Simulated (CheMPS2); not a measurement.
# A workflow on CH3F (fluoromethane), part 3 of 4

CheMPS2 1.8.12. The steps go on from the part before.

### 4 The distorted shape: a single-point energy at DMRG/6-31G (ground state) (run 14)

Input file prepare.py:

```python
import numpy as np
from pyscf import ao2mo, gto, lo, mcscf, scf
from pyscf.tools import fcidump

geom = "mol.xyz"
mol = gto.M(
    atom=geom,
    basis="6-31g",
    charge=0,
    verbose=3,
)
print("nao                            = %d" % (mol.nao))
mf = scf.RHF(mol)
mf.conv_tol = 1e-10
mf.max_cycle = 200
mf.kernel()
if not mf.converged:
    mf = mf.newton().run(mf.mo_coeff, mf.mo_occ)
print("E(HF)                          = %.10f" % (mf.e_tot))
mo = mf.mo_coeff.copy()
for a, b in ((2, 9), (9, 24)):
    if b - a > 1:
        mo[:, a:b] = lo.PM(mol, mo[:, a:b]).kernel()
mf.mo_coeff = mo
cas = mcscf.CASCI(mf, 22, 14)
h1, ecore = cas.get_h1eff()
fcidump.from_integrals("FCIDUMP", h1, cas.get_h2eff(), 22, 14, nuc=ecore, ms=0)
```

Input file chemps2.input:

```
FCIDUMP = FCIDUMP
GROUP = 0
MULTIPLICITY = 1
NELECTRONS = 14
IRREP = 0
EXCITATION = 0
SWEEP_STATES = 37, 75, 75
SWEEP_ENERGY_CONV = 1e-04, 1e-04, 1e-06
SWEEP_MAX_SWEEPS = 3, 4, 6
SWEEP_NOISE_PREFAC = 0.05, 0.005, 0.0
SWEEP_DVDSON_RTOL = 3e-05, 3e-05, 3e-06
NOCC = 0
NACT = 22
NVIR = 0
MOLCAS_FIEDLER = TRUE
PRINT_CORR = TRUE
TMP_FOLDER = .
```

The run is started by

```sh
$ python prepare.py && chemps2 --file=chemps2.input
```

What it wrote:

```text
$ python prepare.py
nao                            = 24
converged SCF energy = -138.948787889482
E(HF)                          = -138.9487878895

$ chemps2 --file=chemps2.input

Running chemps2 version 1.8.12 () with the following options:

   FCIDUMP            = FCIDUMP
   GROUP              = c1
   MULTIPLICITY       = 1
   NELECTRONS         = 14
   IRREP              = A
   EXCITATION         = 0
   SWEEP_STATES       = [ 37 ; 75 ; 75 ]
   SWEEP_ENERGY_CONV  = [ 0.0001 ; 0.0001 ; 1e-06 ]
   SWEEP_MAX_SWEEPS   = [ 3 ; 4 ; 6 ]
   SWEEP_NOISE_PREFAC = [ 0.05 ; 0.005 ; 0 ]
   SWEEP_DVDSON_RTOL  = [ 3e-05 ; 3e-05 ; 3e-06 ]
   NOCC               = [ 0 ]
   NACT               = [ 22 ]
   NVIR               = [ 0 ]
   MOLCAS_2RDM        =
   MOLCAS_3RDM        =
   MOLCAS_F4RDM       =
   MOLCAS_FOCK        =
   MOLCAS_FIEDLER     = TRUE
   MOLCAS_MPS         = FALSE
   MOLCAS_STATE_AVG   = FALSE
   PRINT_CORR         = TRUE
   TMP_FOLDER         = .

CheMPS2::Hamiltonian : Reading FCIDUMP file FCIDUMP
CheMPS2::Hamiltonian : Finished reading FCIDUMP file FCIDUMP
   EdmistonRuedenberg::FiedlerGlobal : Cost function at start = 886.457381975062
   EdmistonRuedenberg::FiedlerGlobal : Cost function at end   = 209.996801974135
   EdmistonRuedenberg::FiedlerGlobal : Reordering = [ 14, 17, 16, 15, 6, 5, 7, 13, 1, 8, 10, 11, 12, 9, 4, 21, 3, 19, 18, 2, 0, 20 ].

   CheMPS2: a spin-adapted implementation of DMRG for ab initio quantum chemistry

   Stats: nIt(DAVIDSON) = 14
Energy at sites (20, 21) is -127.676206929908
   Stats: nIt(DAVIDSON) = 17
Energy at sites (19, 20) is -129.154120937382
   Stats: nIt(DAVIDSON) = 13
Energy at sites (18, 19) is -130.036274436684
   Stats: nIt(DAVIDSON) = 15
Energy at sites (17, 18) is -131.37799997321
   Stats: nIt(DAVIDSON) = 13
Energy at sites (16, 17) is -132.485697964141
   Stats: nIt(DAVIDSON) = 16
Energy at sites (15, 16) is -133.520654807588
   Stats: nIt(DAVIDSON) = 14
Energy at sites (14, 15) is -134.112581354312
   Stats: nIt(DAVIDSON) = 17
Energy at sites (13, 14) is -134.655804453905
   Stats: nIt(DAVIDSON) = 13
Energy at sites (12, 13) is -134.830317815557
   Stats: nIt(DAVIDSON) = 12
Energy at sites (11, 12) is -134.875690744213
   Stats: nIt(DAVIDSON) = 12
Energy at sites (10, 11) is -135.049773653911
   Stats: nIt(DAVIDSON) = 14
Energy at sites (9, 10) is -135.612327938141
   Stats: nIt(DAVIDSON) = 14
Energy at sites (8, 9) is -136.119298470678
   Stats: nIt(DAVIDSON) = 13
Energy at sites (7, 8) is -136.541105617113
   Stats: nIt(DAVIDSON) = 16
Energy at sites (6, 7) is -137.097564628167
   Stats: nIt(DAVIDSON) = 14
Energy at sites (5, 6) is -138.083059059953
   Stats: nIt(DAVIDSON) = 16
Energy at sites (4, 5) is -139.083299569272
   Stats: nIt(DAVIDSON) = 7
Energy at sites (3, 4) is -139.087751559181
   Stats: nIt(DAVIDSON) = 4
Energy at sites (2, 3) is -139.087482273339
   Stats: nIt(DAVIDSON) = 1
Energy at sites (1, 2) is -139.087482273339
******************************************************************
***  Information on left sweep 0 of instruction 0:
***     Elapsed wall time        = 43.698627 seconds
***     Minimum energy           = -139.087751559181
***     Maximum discarded weight = 0
******************************************************************
   Stats: nIt(DAVIDSON) = 1
Energy at sites (0, 1) is -139.087482273339
   Stats: nIt(DAVIDSON) = 1
Energy at sites (1, 2) is -139.087482273339
   Stats: nIt(DAVIDSON) = 1
Energy at sites (2, 3) is -139.087482273339
   Stats: nIt(DAVIDSON) = 6
Energy at sites (3, 4) is -139.087751559188
   Stats: nIt(DAVIDSON) = 7
Energy at sites (4, 5) is -139.08852712233
   Stats: nIt(DAVIDSON) = 8
Energy at sites (5, 6) is -139.090027016809
   Stats: nIt(DAVIDSON) = 7
Energy at sites (6, 7) is -139.09113833865
   Stats: nIt(DAVIDSON) = 9
Energy at sites (7, 8) is -139.096738211778
   Stats: nIt(DAVIDSON) = 9
Energy at sites (8, 9) is -139.114486023137
   Stats: nIt(DAVIDSON) = 8
Energy at sites (9, 10) is -139.134811567267
   Stats: nIt(DAVIDSON) = 8
Energy at sites (10, 11) is -139.140158297776
   Stats: nIt(DAVIDSON) = 8
Energy at sites (11, 12) is -139.141589017686
   Stats: nIt(DAVIDSON) = 9
Energy at sites (12, 13) is -139.143824308236
   Stats: nIt(DAVIDSON) = 8
Energy at sites (13, 14) is -139.146254922698
   Stats: nIt(DAVIDSON) = 10
Energy at sites (14, 15) is -139.151057440704
   Stats: nIt(DAVIDSON) = 9
Energy at sites (15, 16) is -139.152673039332
   Stats: nIt(DAVIDSON) = 8
[... 10 lines left out ...]
***     Minimum energy           = -139.156030805051
***     Maximum discarded weight = 2.49489815388194e-05
[... 6 lines left out ...]
***     Minimum energy           = -139.185464428829
***     Maximum discarded weight = 5.460272493267e-05
[... 5 lines left out ...]
***     Minimum energy           = -139.187615513171
***     Maximum discarded weight = 0.000122094267052098
[... 6 lines left out ...]
***     Minimum energy           = -139.18789761961
***     Maximum discarded weight = 0.00011409332725981
[... 5 lines left out ...]
***     Minimum energy           = -139.188012502075
***     Maximum discarded weight = 0.000115124780553682
[... 7 lines left out ...]
***     Maximum discarded weight during the last sweep     = 0.000115124780553682
[... 5 lines left out ...]
***     Minimum energy           = -139.190458421533
***     Maximum discarded weight = 1.07916238324245e-05
[... 5 lines left out ...]
***     Minimum energy           = -139.191113648176
***     Maximum discarded weight = 3.15037763518395e-05
[... 6 lines left out ...]
***     Minimum energy           = -139.191389500954
***     Maximum discarded weight = 4.01959231387184e-05
[... 5 lines left out ...]
***     Minimum energy           = -139.191423189274
***     Maximum discarded weight = 4.07171972386616e-05
[... 6 lines left out ...]
***     Minimum energy           = -139.191485478544
***     Maximum discarded weight = 3.93571493291843e-05
[... 5 lines left out ...]
***     Minimum energy           = -139.191488300777
***     Maximum discarded weight = 3.99524092409575e-05
[... 7 lines left out ...]
***     Maximum discarded weight during the last sweep     = 3.99524092409575e-05
[... 5 lines left out ...]
***     Minimum energy           = -139.191496468652
***     Maximum discarded weight = 4.01626805580294e-05
[... 5 lines left out ...]
***     Minimum energy           = -139.191497262972
***     Maximum discarded weight = 4.01435629987743e-05
[... 6 lines left out ...]
***     Minimum energy           = -139.191498744302
***     Maximum discarded weight = 4.02970371155484e-05
[... 5 lines left out ...]
***     Minimum energy           = -139.191499045564
***     Maximum discarded weight = 4.02983263244759e-05
[... 7 lines left out ...]
***     Maximum discarded weight during the last sweep     = 4.02983263244759e-05
[... 21 lines left out ...]
   Columns 1 to 8

    0.009547   -0.000177   -0.001311   -0.001289   -0.001817   -0.000169   -0.000267    0.000092
   -0.000177    0.009925   -0.000189   -0.000077   -0.000890   -0.001584   -0.002155    0.000299
   -0.001311   -0.000189    0.011810   -0.001171   -0.001389   -0.000194   -0.000020    0.000075
[... 18 lines of this table left out ...]
   -0.000302   -0.000008    0.000189   -0.000473   -0.001023   -0.000006   -0.000031   -0.000125

   Columns 9 to 16

    0.000044   -0.000809    0.000045   -0.000046   -0.000167    0.000010    0.000000   -0.000008
    0.000214    0.000128   -0.003333   -0.000979   -0.000148   -0.000092    0.000007   -0.000149
   -0.000637    0.000661   -0.000650   -0.000522   -0.000170    0.000006    0.000000   -0.000002
[... 18 lines of this table left out ...]
   -0.000057   -0.000612   -0.000056   -0.000026   -0.000053   -0.000020   -0.000004   -0.000006

   Columns 17 to 22

   -0.000008   -0.000009    0.000645    0.000593   -0.004598   -0.000302
   -0.000748    0.000006   -0.000041   -0.000000   -0.000009   -0.000008
   -0.000012   -0.000014   -0.004612   -0.002579    0.000731    0.000189
[... 18 lines of this table left out ...]
   -0.000004   -0.000003   -0.000426   -0.000456   -0.000209    0.003711

--------------------------------------------------------
Spin-flip correlation function = < S_i^+ S_j^- > + < S_i^- S_j^+ >
Hamiltonian index order is used!

   Columns 1 to 8

    0.009547   -0.000177   -0.001311   -0.001289   -0.001817   -0.000169   -0.000267    0.000092
   -0.000177    0.009925   -0.000189   -0.000077   -0.000890   -0.001584   -0.002155    0.000299
   -0.001311   -0.000189    0.011810   -0.001171   -0.001389   -0.000194   -0.000020    0.000075
[... 18 lines of this table left out ...]
   -0.000302   -0.000008    0.000189   -0.000473   -0.001023   -0.000006   -0.000031   -0.000125

   Columns 9 to 16

    0.000044   -0.000809    0.000045   -0.000046   -0.000167    0.000010    0.000000   -0.000008
    0.000214    0.000128   -0.003333   -0.000979   -0.000148   -0.000092    0.000007   -0.000149
   -0.000637    0.000661   -0.000650   -0.000522   -0.000170    0.000006    0.000000   -0.000002
[... 18 lines of this table left out ...]
   -0.000057   -0.000612   -0.000056   -0.000026   -0.000053   -0.000020   -0.000004   -0.000006

   Columns 17 to 22

   -0.000008   -0.000009    0.000645    0.000593   -0.004598   -0.000302
   -0.000748    0.000006   -0.000041   -0.000000   -0.000009   -0.000008
   -0.000012   -0.000014   -0.004612   -0.002579    0.000731    0.000189
[... 18 lines of this table left out ...]
   -0.000004   -0.000003   -0.000426   -0.000456   -0.000209    0.003711

--------------------------------------------------------
Density correlation function = < n_i n_j > - < n_i > * < n_j >
Hamiltonian index order is used!

   Columns 1 to 8

    0.017117    0.000392    0.002816    0.002869    0.002663    0.000388    0.000481   -0.000767
    0.000392    0.045897    0.000237    0.000120    0.001748    0.003244    0.004034   -0.003924
    0.002816    0.000237    0.022603    0.004005    0.004465    0.000250    0.000090   -0.000422
[... 18 lines of this table left out ...]
   -0.001268   -0.000194   -0.001354   -0.002342   -0.003100   -0.000190   -0.000220    0.000140

   Columns 9 to 16

   -0.000489   -0.005909   -0.000497   -0.000310   -0.000481   -0.000189   -0.000037   -0.000041
   -0.002900   -0.003236   -0.035128   -0.002042   -0.001133   -0.001393   -0.000182   -0.000958
   -0.001360   -0.004425   -0.001365   -0.000901   -0.000508   -0.000149   -0.000006   -0.000028
[... 18 lines of this table left out ...]
    0.000076    0.000848    0.000077    0.000057    0.000075    0.000039    0.000007    0.000010

   Columns 17 to 22

   -0.000075   -0.000075   -0.002700   -0.002525   -0.011365   -0.001268
   -0.004036   -0.000307   -0.000124   -0.000076   -0.000038   -0.000194
   -0.000059   -0.000059   -0.012061   -0.008628   -0.003141   -0.001354
[... 18 lines of this table left out ...]
    0.000008    0.000009    0.000907    0.000810    0.000526    0.005078

--------------------------------------------------------
Singlet diradical correlation function = < d_i,up d_j,down > + < d_i,down d_j,up > - < d_i,up > * < d_j,down > - < d_i,down > * < d_j,up >
Hamiltonian index order is used!

   Columns 1 to 8

   -0.000046    0.000278    0.001987    0.002000    0.002203    0.000272    0.000372    0.000317
    0.000278   -0.000049    0.000223    0.000116    0.001284    0.002351    0.003005    0.001260
    0.001987    0.000223   -0.000070    0.002444    0.002758    0.000229    0.000057    0.000165
[... 18 lines of this table left out ...]
    0.000622    0.000064    0.000413    0.000896    0.001377    0.000060    0.000089    0.000137

   Columns 9 to 16

    0.000198    0.001717    0.000200    0.000152    0.000263    0.000083    0.000016    0.000023
    0.000948    0.000911    0.004306    0.001079    0.000439    0.000579    0.000075    0.000359
    0.000708    0.001375    0.000720    0.000573    0.000255    0.000064    0.000003    0.000012
[... 18 lines of this table left out ...]
    0.000068    0.000731    0.000068    0.000041    0.000064    0.000029    0.000005    0.000008

   Columns 17 to 22

    0.000036    0.000035    0.000818    0.000766    0.005053    0.000622
    0.000773    0.000126    0.000067    0.000030    0.000020    0.000064
    0.000021    0.000020    0.005020    0.003277    0.000942    0.000413
[... 18 lines of this table left out ...]
    0.000006    0.000006    0.000649    0.000621    0.000359   -0.000007

--------------------------------------------------------
Two-orbital mutual information = 0.5 * ( s1(i) + s1(j) - s2(i,j) ) * ( 1 - delta(i,j) )
Hamiltonian index order is used!

   Columns 1 to 8

    0           0.000253    0.004134    0.004052    0.006156    0.000246    0.000349    0.000572
    0.000253    0           0.000395    0.000170    0.001959    0.005506    0.007111    0.004475
    0.004134    0.000395    0           0.005413    0.005807    0.000416    0.000018    0.000199
[... 18 lines of this table left out ...]
    0.001650    0.000091    0.001641    0.002943    0.004524    0.000084    0.000101    0.000186

   Columns 9 to 16

    0.000311    0.006178    0.000318    0.000244    0.000537    0.000114    0.000020    0.000017
    0.003391    0.002877    0.053203    0.002994    0.001400    0.001823    0.000211    0.001179
    0.001442    0.005151    0.001468    0.001417    0.000564    0.000077    0.000001    0.000005
[... 18 lines of this table left out ...]
    0.000141    0.002086    0.000116    0.000058    0.000115    0.000083    0.000013    0.000018

   Columns 17 to 22

    0.000049    0.000047    0.003640    0.003331    0.023820    0.001650
    0.006861    0.000323    0.000035    0.000010    0.000006    0.000091
    0.000053    0.000056    0.020938    0.012490    0.004529    0.001641
[... 18 lines of this table left out ...]
    0.000009    0.000008    0.001505    0.001391    0.001229    0

--------------------------------------------------------
```

Wall time 2.4 min (1 thread of Arm Neoverse V1, shared host); peak memory 0.12 GiB.

Run 15 isn't shown in full; the table further down has it.

(Part 3 of 4 ends here.)
